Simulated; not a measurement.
Atomisation energy: 9 cases among organics with oxygen, in kcal/mol, species as SMILES. Set-up: frozen cores in correlated levels; non-relativistic; no dispersion term unless named; atomisation electronic, to ground-state atoms; UHF or UKS for open shells; spin-orbit terms left out; LANL2DZ all-electron up to Ne; six Cartesian d functions in 6-31G* and its kin unless marked 5d. CBS(X,Y): correlation extrapolated as X^-3; Hartree-Fock from the larger set. [CCSD(T)-MP2]/basis is that difference in the basis named. First-principles rows: single points at B3LYP-D3(BJ) geometries.

Coupled cluster is a level with limits of its own, used here on species with T1 under 0.025 (0.045 for open shells) and stable references: (a) RI-MP2/CBS(aug-cc-pVTZ,aug-cc-pVQZ)+[CCSD(T)-MP2]/aug-cc-pVTZ; (b) RI-MP2/CBS(cc-pVTZ,cc-pVQZ)+[CCSD(T)-MP2]/cc-pVTZ; (c) CCSD(T)/CBS(cc-pVTZ,cc-pVQZ); (d) CCSD(T)/CBS(def2-TZVPPD,def2-QZVPPD).

| species | atoms | coupled cluster | difference of B3LYP/LANL2DZ | difference of PBE/LANL2DZ | difference of B3LYP/STO-3G | difference of B3LYP/6-31G* | difference of B3LYP/def2-SVP | difference of PBE0/def2-TZVPD | difference of B2PLYP-D3(BJ)/def2-TZVPD (unnamed code + dftd3) |
|---|---|---|---|---|---|---|---|---|---|
| O=C (CH2O) [formaldehyde] | 4 | 373.2 (d) | -29.3 | -13.1 | 21.7 | -1.2 | 2.0 | -1.2 | -2.1 |
| O=C=C | 5 | 530.8 (c) | -38.9 | -9.0 | 28.9 | -0.9 | 6.8 | 6.7 | 0.6 |
| CO (CH4O) | 6 | 512.5 (c) | -25.4 | -13.3 | 60.8 | -6.6 | -3.2 | -3.9 | -6.3 |
| C(C)=O [acetaldehyde] | 7 | 676.5 (a) | -35.6 | -10.5 | 77.1 | -1.5 | 2.7 | 0.9 | -4.8 |
| CC(=O)O | 8 | 802.6 (a) | -60.2 | -23.1 | 46.2 | -7.8 | 2.1 | 0.0 | -7.3 |
| CCO | 9 | 810.9 (a) | -34.1 | -13.2 | 115.3 | -8.4 | -3.6 | -3.6 | -10.1 |
| C[C@H]1CO1 | 10 | 949.4 (a) | -50.0 | -13.6 | 147.2 | -3.6 | 0.7 | 4.3 | -9.1 |
| CCCO | 12 | 1104.9 (a) | -42.1 | -12.6 | 172.6 | -9.5 | -3.4 | -2.3 | -12.8 |
| CCOC [methoxyethane] | 12 | 1096.1 (b) | -40.3 | -11.3 | 188.3 | -2.7 | 0.2 | -1.9 | -11.7 |

| level | cases | mean signed difference | mean absolute difference | median absolute difference | largest absolute difference |
|---|---|---|---|---|---|
| B3LYP/LANL2DZ | 9 | -39.54 | 39.54 | 38.90 | 60.2 |
| PBE/LANL2DZ | 9 | -13.30 | 13.30 | 13.10 | 23.1 |
| B3LYP/STO-3G | 9 | 95.34 | 95.34 | 77.10 | 188.3 |
| B3LYP/6-31G* | 9 | -4.69 | 4.69 | 3.60 | 9.5 |
| B3LYP/def2-SVP | 9 | 0.48 | 2.74 | 2.70 | 6.8 |
| PBE0/def2-TZVPD | 9 | -0.11 | 2.76 | 2.30 | 6.7 |
| B2PLYP-D3(BJ)/def2-TZVPD (unnamed code + dftd3) | 9 | -7.07 | 7.20 | 7.30 | 12.8 |

B3LYP/LANL2DZ lies above in 0 of 9 cases and within 2 kcal/mol in 0; mean signed difference -39.54 kcal/mol, mean absolute 39.54 kcal/mol (37.88 over the 5 cases of up to 8 atoms, 41.62 over the larger). These figures hold for the species listed.

How the rows were picked: cases drawn at random among the computed members of the class with clean coupled-cluster diagnostics. The batch they came from held 18 cases of this property in the class: 0 with a tabulated value, 17 with clean coupled cluster alone, 1 with neither, which enter no statistics. The levels are drawn from those run on every case listed, the commonest habits more often. No case is left out for the size of its miss. Left out are saddle points of the reference geometry, anions that the best level run finds unbound, excited spin states, species near biochemistry, 298 K rows of species without real B3LYP wavenumbers, cases with under five habitual levels, runs that failed or that the program found above a lower state of the same kind, table entries that another table contradicts, and a share of species set aside by lot.
